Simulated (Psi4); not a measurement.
C3H6Cl (SMILES [CH2-]CCCl), charge -1, singlet, at the geometry of the source list (a gas-phase anion, which may not be bound at this level); CCSD/STO-3G run with Psi4 1.11.

Starting point, a job that works:

Input for Psi4:
```
memory 2 GB

molecule {
-1 1
C     0.04979000   -0.68414400    0.00000000
C     1.52274800   -0.28696800    0.00000000
C    -0.84283900    0.54112100    0.00000000
H    -0.17910800   -1.29391700    0.87920100
H    -0.17910800   -1.29391700   -0.87920100
Cl   -2.57564900    0.09794300    0.00000000
H     1.77204300    0.30590400   -0.88473000
H     1.77204300    0.30590400    0.88473000
H    -0.66995800    1.15403600    0.88646000
H    -0.66995800    1.15403600   -0.88646000
}

set {
  basis sto-3g
}

energy('ccsd')
print_variables()
```

It converges to -570.22798 Eh.

Edit:
```diff
 H    -0.66995800    1.15403600   -0.88646000
-}
```

Question: What does the program do after this edit?

Answer: The molecule block isn't closed. The program stops before any SCF cycle: `SyntaxError: '{' was never closed`.

Edit:
```diff
-set {
-  basis sto-3g
-}
+set basis sto-3g
+set ccenergy maxiter 3
```

Question: Predict the outcome of the edited job.

Answer: The coupled-cluster iterations are capped too low. The run stops with an error: `Fatal Error: Coupled Cluster wave function not converged.`.

Edit:
```diff
-H    -0.17910800   -1.29391700    0.87920100
+H    -0.17910800   -1.29391700
```

Question: What does the program do after this edit?

Answer: The z coordinate of atom 4 was lost. The program stops before any SCF cycle: `qcelemental.exceptions.MoleculeFormatError: Unprocessable Molecule remnants under [psi4, xyz, xyz+, psi4+]:`.
